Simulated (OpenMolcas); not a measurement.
# A workflow on NClO (nitrosyl chloride)

Wanted: a single-point energy (UHF/STO-3G), then the energy (CASSCF(4,4)/STO-3G), then the energy (CASPT2(4,4)/STO-3G), then a single-point energy (SC-NEVPT2(4,4)/STO-3G), then the energy (MRCI(4,4)/STO-3G) of NClO (nitrosyl chloride). 

The results are computed with OpenMolcas 26.06.

8 further runs of the same task are left out: 5 that didn't finish, 3 set aside as unsound or not needed.

## Step 1: The molecule

NClO: 3 atoms, total charge 0, spin state singlet. SMILES: `O=NCl`. The N2–Cl3 distance was set to 4.483 Å, away from the relaxed value. At this shape a bond of the SMILES string is far longer than usual.

Bond lengths: O1–N2 1.163 Å.

## Step 2: The energy at UHF/STO-3G (run 1)

step1.inp

```
* ClNO Hartree-Fock

&GATEWAY
 BasLib=$CurrDir
 Coord
 3
 angstrom
 O        2.506177      -2.469245       1.113404
 N        1.516587      -2.694595       0.544684
 Cl      -1.001310       0.877440      -0.456580
 Basis=STO-3G
 Group=NoSym

&SEWARD

&SCF
 UHF
 Scramble=0.25
 PrOrbitals=1 1
```

The basis set STO-3G is read from a file made from the Basis Set Exchange's data (not shown).

Run with:

```
$ export MOLCAS_MEM=1860
$ pymolcas step1.inp > step1.log
```

The program printed:

```text
--- Start Module: gateway ---
[...]
--- Stop Module: gateway /rc=_RC_ALL_IS_WELL_ ---
--- Start Module: seward ---
[...]
      Basis functions           19
--- Stop Module: seward /rc=_RC_ALL_IS_WELL_ ---
--- Start Module: scf ---
[...]
       Convergence after  42 Iterations
[...]
::    Total SCF energy                               -582.0766492702
[...]
      Total spin, S                                     0.7343523751
[...]
      Total electronic charge=   32.000000
      Total            charge=   -0.000000
[...]
      Dipole Moment (debye):
      Origin of the operator (angstrom)=    0.4049   -0.7164    0.1458
                   X=  2.1994E-01               Y=  4.7643E-02               Z=  1.2612E-01           Total=  2.5797E-01
      Quadrupole Moment (debye*angstrom):
[...]
--- Stop Module: scf /rc=_RC_ALL_IS_WELL_ ---
[...]
```

Run time: 2.3 s. Hardware: 1 thread of Arm Neoverse V1, shared host; peak memory 0.37 GiB.

## Step 3: The energy at CASSCF(4,4)/STO-3G (run 2)

step2.input

```
>>> EXPORT MOLCAS_PRINT=2
&GATEWAY
BasLib = $CurrDir
Coord
3
angstrom
O        2.506177      -2.469245       1.113404
N        1.516587      -2.694595       0.544684
Cl      -1.001310       0.877440      -0.456580
Basis = STO-3G
Group = NoSym
&SEWARD
&RASSCF
FileOrb = $CurrDir/step1.UnaOrb
Spin = 1
Nactel = 4 0 0
Inactive = 14
Ras2 = 4
OrbListing = Nothing
OrbAppear = Compact
```

The basis set STO-3G is read from a file made from the Basis Set Exchange's data (not shown).

Run with:

```
$ export MOLCAS_MEM=1860
$ pymolcas step2.input > step2.log
```

The program printed:

```text
--- Start Module: gateway ---
[...]
--- Stop Module: gateway /rc=_RC_ALL_IS_WELL_ ---
--- Start Module: seward ---
[...]
      Basis functions           19
--- Stop Module: seward /rc=_RC_ALL_IS_WELL_ ---
--- Start Module: rasscf ---
[...]
      Number of active orbitals                  4
[...]
      Spin quantum number                      0.0
[...]
      Active orbitals                            4
[...]
      Number of CSFs                            20
[...]
      Number of root(s) required                 1
[...]
      Convergence after 14 iterations
[...]
      printout of CI-coefficients larger than  0.05 for root  1
      energy=    -582.122232
      conf/sym  1111     Coeff  Weight
             1  2200  -0.68462 0.46870
             6  2020   0.68461 0.46869
            14  0202   0.17281 0.02986
            20  0022  -0.17281 0.02986
      Natural orbitals and occupation numbers for root  1
      sym 1:   1.877665   1.000011   0.999989   0.122335
      ************************************************************************************************************************
      *                                                    Final results                                                     *
[...]
::    RASSCF root number  1 Total energy:   -582.12223249
[...]
      Total electronic charge=   32.000000
      Total            charge=   -0.000000
[...]
      Dipole Moment (debye):
      Origin of the operator (angstrom)=    0.4049   -0.7164    0.1458
                   X=  3.1308E-01               Y=  6.8257E-02               Z=  1.7956E-01           Total=  3.6731E-01
      Quadrupole Moment (debye*angstrom):
[...]
--- Stop Module: rasscf /rc=_RC_ALL_IS_WELL_ ---
[...]
```

It took 1.8 s on 1 thread of Arm Neoverse V1, shared host; peak memory 0.37 GiB.

## Step 4: The energy at CASPT2(4,4)/STO-3G (run 3)

step3.input

```
&GATEWAY
 BasLib
 $CurrDir
 Coord
 3
 angstrom
 O        2.506177      -2.469245       1.113404
 N        1.516587      -2.694595       0.544684
 Cl      -1.001310       0.877440      -0.456580
 Basis
 STO-3G
 Group
 NoSym

&SEWARD

&RASSCF
 FileOrb
 $CurrDir/step2.RasOrb
 Spin
 1
 Nactel
 4 0 0
 Inactive
 14
 Ras2
 4
 OrbListing
 Nothing
 OrbAppear
 Compact

&CASPT2
 Imaginary
 0.1
 Frozen
 7
```

The basis set STO-3G is read from a file made from the Basis Set Exchange's data (not shown).

Run with:

```
$ export MOLCAS_MEM=1860
$ pymolcas step3.input > step3.log
```

The program printed:

```text
--- Start Module: gateway ---

                                              &GATEWAY

                       available to each process: 1.9 GB of memory, 1 thread

 Basis Set     1 Label: O.STO-3G
 Basis set is read from library:.
 basistype.tbl is not found

 Basis Set     2 Label: N.STO-3G
 Basis set is read from library:.
 basistype.tbl is not found

 Basis Set     3 Label: CL.STO-3G
 Basis set is read from library:.
 basistype.tbl is not found

++    Symmetry information:
      ---------------------

[... 213 lines left out ...]
      Note: transformation to natural orbitals
[... 10 lines left out ...]
      Natural orbitals and occupation numbers for root  1
[... 20 lines left out ...]
      Final state energy(ies):
[... 45 lines left out ...]
      Natural orbitals for root   1 are written to the RASORB.1 file
[... 71 lines left out ...]
 Compute H0 matrices for state    1
[... 4 lines left out ...]
********************************************************************************
  CASPT2 EQUATION SOLUTION
--------------------------------------------------------------------------------
 Invalid disk address                    -8
 I/O error in DaFile_checkarg
 Unit =                    45

--- Stop Module: caspt2 /rc=-6 ---

.########################.
.# Non-zero return code #.
.########################.

    Timing: Wall=1.41 User=1.08 System=0.32
```

Run time: 1.6 s. Hardware: 1 thread of Arm Neoverse V1, shared host; peak memory 0.37 GiB.

The job broke off with an error.

## Step 5: A single-point energy at SC-NEVPT2(4,4)/STO-3G (run 4)

step4.input

```
>>> EXPORT MOLCAS_PRINT=2

&gateway
 baslib
 $CurrDir
 coord
 3
 angstrom
 O        2.506177      -2.469245       1.113404
 N        1.516587      -2.694595       0.544684
 Cl      -1.001310       0.877440      -0.456580
 basis
 STO-3G
 group
 NoSym

&seward

&rasscf
 fileorb
 $CurrDir/step2.RasOrb
 spin
 1
 nactel
 4 0 0
 inactive
 14
 ras2
 4
 orblisting
 Nothing
 orbappear
 Compact

&caspt2
 sc-nevpt2
 frozen
 7
```

The basis set STO-3G is read from a file made from the Basis Set Exchange's data (not shown).

Run with:

```
$ export MOLCAS_MEM=1860
$ pymolcas step4.input > step4.log
```

The program printed:

```text
--- Start Module: gateway ---
[...]
--- Stop Module: gateway /rc=_RC_ALL_IS_WELL_ ---
[...]
      Basis functions           19
[...]
--- Start Module: rasscf ---
[...]
      Number of active orbitals                  4
[...]
      Spin quantum number                      0.0
[...]
      Active orbitals                            4
[...]
      Number of CSFs                            20
[...]
      Number of root(s) required                 1
[...]
      Convergence after  4 iterations
[...]
      printout of CI-coefficients larger than  0.05 for root  1
      energy=    -582.122232
      conf/sym  1111     Coeff  Weight
             1  2200  -0.68462 0.46870
             6  2020   0.68461 0.46869
            14  0202   0.17282 0.02987
            20  0022  -0.17282 0.02987
      Natural orbitals and occupation numbers for root  1
      sym 1:   1.877658   1.000011   0.999989   0.122341
      ************************************************************************************************************************
      *                                                    Final results                                                     *
[...]
::    RASSCF root number  1 Total energy:   -582.12223250
[...]
      Total electronic charge=   32.000000
      Total            charge=   -0.000000
[...]
      Dipole Moment (debye):
      Origin of the operator (angstrom)=    0.4049   -0.7164    0.1458
                   X=  3.1295E-01               Y=  6.8230E-02               Z=  1.7948E-01           Total=  3.6716E-01
      Quadrupole Moment (debye*angstrom):
[...]
--- Stop Module: rasscf /rc=_RC_ALL_IS_WELL_ ---
[...]
      E2 (Variational):          -0.0656720716
[...]
      E2 (Variational):          -0.0653316100
      Total energy:            -582.1875641096
[...]
      Reference weight:           0.97174
[...]
::    SC-NEVPT2 Root  1     Total energy:   -582.18756411
[...]
```

It took 1.7 s on 1 thread of Arm Neoverse V1, shared host; peak memory 0.37 GiB.

## Step 6: A single-point energy at MRCI(4,4)/STO-3G (run 5)

step5.input

```
* ClNO MRCI

&GATEWAY
  BASLIB = $CurrDir
  COORD
  3
  angstrom
  O        2.506177      -2.469245       1.113404
  N        1.516587      -2.694595       0.544684
  Cl      -1.001310       0.877440      -0.456580
  BASIS = STO-3G
  GROUP = NoSym

&SEWARD

&RASSCF
  FILEORB = $CurrDir/step2.RasOrb
  SPIN = 1
  NACTEL = 4 0 0
  INACTIVE = 14
  RAS2 = 4
  ORBLISTING = Nothing
  ORBAPPEAR = Compact

&MOTRA
  LUMORB
  FROZEN = 7

&GUGA
  ELECTRONS = 18
  SPIN = 1
  INACTIVE = 7
  ACTIVE = 4
  CIALL = 1

&MRCI
  SDCI
```

The basis set STO-3G is read from a file made from the Basis Set Exchange's data (not shown).

Run with:

```
$ export MOLCAS_MEM=1860
$ pymolcas step5.input > step5.log
```

The program printed:

```text
--- Start Module: gateway ---
[...]
      Basis functions           19
[...]
      Number of active orbitals                  4
[...]
      Spin quantum number                      0.0
[...]
      Active orbitals                            4
[...]
      Number of CSFs                            20
[...]
      Number of root(s) required                 1
[...]
      Convergence after  4 iterations
[...]
      printout of CI-coefficients larger than  0.05 for root  1
      energy=    -582.122232
      conf/sym  1111     Coeff  Weight
             1  2200  -0.68462 0.46870
             6  2020   0.68461 0.46869
            14  0202   0.17282 0.02987
            20  0022  -0.17282 0.02987
      Natural orbitals and occupation numbers for root  1
      sym 1:   1.877658   1.000011   0.999989   0.122341
      ************************************************************************************************************************
      *                                                    Final results                                                     *
[...]
::    RASSCF root number  1 Total energy:   -582.12223250
[...]
      Dipole Moment (debye):
      Origin of the operator (angstrom)=    0.4049   -0.7164    0.1458
                   X=  3.1295E-01               Y=  6.8230E-02               Z=  1.7948E-01           Total=  3.6716E-01
      Quadrupole Moment (debye*angstrom):
[...]
--- Start Module: guga ---
[...]
       (But an ACPF correction will be computed)
       USE THE DEFAULT ACPF G-VALUE GFAC=  0.11111111111111110
[...]
                      CI ENERGY:  -582.20390126
[...]
                ACPF CORRECTION:    -0.00439177
[...]
      Total electronic charge=   32.000000
      Total            charge=   -0.000000
[...]
     ACPF CORRECTION:     -0.00439177
[...]
  CI State   1     Total energy:   -582.20390126     QDav:     -0.00497418     QACPF:     -0.00439177
[...]
```

Run time: 3 s. Hardware: 1 thread of Arm Neoverse V1, shared host; peak memory 0.37 GiB.

## Step 7: Summary of results

```
                                                    quantity                value
                             run 1, UHF/STO-3G: total energy        -582.07665 Eh
                            run 1, UHF/STO-3G: dipole moment               0.26 D
                              run 1, UHF/STO-3G: HOMO energy             -8.89 eV
                              run 1, UHF/STO-3G: LUMO energy              1.68 eV
                            run 1, UHF/STO-3G: HOMO–LUMO gap             10.57 eV
                                     run 1, UHF/STO-3G: ⟨S²⟩                1.274
                     run 2, CASSCF(4,4)/STO-3G: total energy        -582.12223 Eh
   run 2, CASSCF(4,4)/STO-3G: dipole moment (CASSCF density)               0.37 D
                  run 4, SC-NEVPT2(4,4)/STO-3G: total energy        -582.18756 Eh
run 4, SC-NEVPT2(4,4)/STO-3G: dipole moment (CASSCF density)               0.37 D
                       run 5, MRCI(4,4)/STO-3G: total energy        -582.20390 Eh
     run 5, MRCI(4,4)/STO-3G: dipole moment (CASSCF density)               0.37 D
                                   run 3, CASPT2(4,4)/STO-3G  no result (crashed)
```

**Reading.** ⟨S²⟩ (run 1, UHF/STO-3G) is 1.27 where a pure singlet has 0.00: the reference is spin-contaminated. Mulliken charges (run 1, UHF/STO-3G) run from -0.05 on O1 to +0.05 on N2; they depend strongly on the basis. 1 of the 5 runs did not end normally.
